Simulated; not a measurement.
Saddle point of C₂H₄OS, singlet (C₂H₄OS ([CH3][C]([O])[SH]) → C₂H₄OS (C=C(O)S); bonds formed: H1–O5; bonds broken: H1–C2), PBE0-D4/def2-TZVP structure:

```
8
angstrom
H -1.0810 0.6458 -0.9395
C -0.3459 -0.6148 -0.5907
C -0.0064 0.5109 0.1991
S 0.8456 0.6544 1.6935
O -0.5156 1.5734 -0.3065
H -0.4180 -1.6105 -0.1670
H 0.1487 -0.5797 -1.5622
H 1.3725 -0.5795 1.6731
```

Energies are electronic, without zero-point energy. Barriers and step energies count from the start structure reached by relaxing down the imaginary mode; all methods use the PBE0-D4 structures, on which another method's saddle can fall below an end. Program: an electronic-structure code. Basis: def2-TZVPP, with def2-QZVPP for the basis limit. Cores are frozen in the correlated methods. B3LYP uses VWN-RPA correlation. Extrapolation: Hartree–Fock as exp(−7.88 √X), correlation as X^−2.97.

```tsv
method	barrier (kcal/mol)	step energy (kcal/mol)
SPW92	56.65	18.27
PBE-D4	62.38	21.25
BLYP-D4	65.89	21.68
r2SCAN-D4	66.39	21.29
B97M-V	69.63	21.41
PBE0-D4	?	20.04
B3LYP-D4	69.22	20.51
r2SCAN0-D4	?	20.03
BHLYP-D4	74.82	19.58
CAM-B3LYP-D4	70.04	19.73
wB97X-V	70.58	20.69
wB97M-V	68.63	19.44
B2PLYP	69.68	20.75
PBE-QIDH	?	19.90
RPA on PBE	69.50	20.57
HF	85.32	20.66
MP2	68.37	19.88
CCSD	73.34	19.40
CCSD(T)	70.46	19.74
```

**Question.** Fill in the withheld barriers. (Judge from chemistry; the value comes from the calculation.)

**Answer.** By the calculation: r2SCAN0-D4 69.27; PBE0-D4 66.97; PBE-QIDH 69.60 kcal/mol. Each is the energy of the saddle less that of the start structure, by the same method.

For comparison, the barrier by CCSD(T) at an estimated basis limit (MP2 extrapolated from triple and quadruple zeta, plus CCSD(T) − MP2 in triple zeta) is 70.14 kcal/mol.

T1 diagnostic: at most 0.019.

Labels in which every atom is bracketed show which atoms are joined, not bond orders.

For scale, one of the runs: CCSD(T)/def2-TZVPP, 191 basis functions, launched by `dft run in.yaml --threads 2 --pin off --events-out ev --progress --plain --max-ram 4352MiB`. Hardware: 2 CPU threads of an Arm Neoverse N1, shared host. Wall time 110 s; peak host memory 2.1 GiB.
